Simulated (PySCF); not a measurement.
An unknown is described by computed data only.

Formula: C5H8.

| Quantity | Value |
| --- | --- |
| Couplings | largest of the computed one-bond spin–spin couplings (means over like bonds): 13C–1H +173.5 (×2), 13C–1H +168.1, 13C–1H +135.9 (×2), 13C–1H +132.7 (×3), 13C–13C +113.0, 13C–13C +112.1, 13C–13C +44.9, 13C–13C +33.9 Hz [B3LYP/pcJ-1, spin–dipole term left out] |
| Rotational structure | rotational constants A, B, C: 17.896, 2.317, 2.282 GHz [GFN2-xTB] |
| 13C NMR | chemical shifts (computed TMS as zero) by class: 220.2 (1 C), 97.9 (1 C), 77.5 (1 C), 29.2 (1 C), 18.0 (1 C) ppm [GIAO PBE0/pcSseg-1] |
| Dipole | 0.45 D [PBE0/pcSseg-1] |
| 1H NMR | chemical shifts (computed TMS as zero) by class: 5.26 (1 H), 4.86 (2 H), 2.13 (2 H), 1.11 (3 H) ppm [GIAO PBE0/pcSseg-1] |

The electronic properties come from PySCF, for the isolated species, density fitting. Levels stand in brackets. Isolated species at its GFN2-xTB geometry (one conformer only). Each NMR value is the plain mean over a class of atoms that symmetry, rotation or inversion makes alike.

Question: Give a SMILES that accounts for the data.

Answer: Numbering: `[CH2:1]=[C:2]=[CH:3][CH2:4][CH3:5]`. Its formula, C5H8, gives 2 degrees of unsaturation: 0 rings and 2 π bonds in the structure found. 5 carbons fall into 5 classes; from least to most shielded: central carbon of cumulated double bonds [C2] (220.2 ppm), outer carbon of cumulated double bonds [C3] (97.9 ppm), outer carbon of cumulated double bonds [C1] (77.5 ppm), chain CH2 carbon [C4] (29.2 ppm), methyl carbon [C5] (18.0 ppm). Hydrogen classes from least to most shielded: 1 H on an outer carbon of cumulated double bonds, C3 (5.26 ppm), 2 H on an outer carbon of cumulated double bonds, C1 (4.86 ppm), 2 H on a chain CH2 carbon, C4 (2.13 ppm), 3 H on a methyl carbon, C5 (1.11 ppm). The couplings run between: +173.5 Hz, outer carbon of cumulated double bonds [C1] and its hydrogen (with 1 like pair); +168.1 Hz, outer carbon of cumulated double bonds [C3] and its hydrogen; +135.9 Hz, chain CH2 carbon [C4] and its hydrogen (with 1 like pair); +132.7 Hz, methyl carbon [C5] and its hydrogen (with 2 like pairs); +113.0 Hz, central carbon of cumulated double bonds [C2] and outer carbon of cumulated double bonds [C3]; +112.1 Hz, outer carbon of cumulated double bonds [C1] and central carbon of cumulated double bonds [C2]; +44.9 Hz, outer carbon of cumulated double bonds [C3] and chain CH2 carbon [C4]; +33.9 Hz, chain CH2 carbon [C4] and methyl carbon [C5]. The optimised geometry has point group C1 and is an asymmetric top. Structure: `C=C=CCC`. Computed isomers that give other values at the same levels: `C#CCCC` (13C chemical shifts (computed TMS as zero) by class: 89.2 (1 C), 74.2 (1 C), 28.6 (1 C), 23.6 (1 C), 17.1 (1 C) ppm); `CC=C=CC` (13C chemical shifts (computed TMS as zero) by class: 216.8 (1 C), 91.4 (2 C), 18.7 (2 C) ppm); `CCC1C=C1` (13C chemical shifts (computed TMS as zero) by class: 127.9 (2 C), 37.4 (1 C), 21.3 (1 C), 14.9 (1 C) ppm). The assignments are read from this structure; whether some other isomer fits the data as well wasn't checked.

The values belong to the conformer `[CH2:1]=[C:2]=[CH:3][CH2:4][CH3:5]`: C2–C3–C4–C5 -120°.

Wall time of the runs with 13 atoms in the input: PBE0/pcSseg-1 NMR shielding (4 runs), 7.6 to 15 s each; B3LYP/pcJ-1 indirect spin-spin coupling, 18 s. They ran on one thread (processor not recorded). This isn't a like-for-like benchmark.
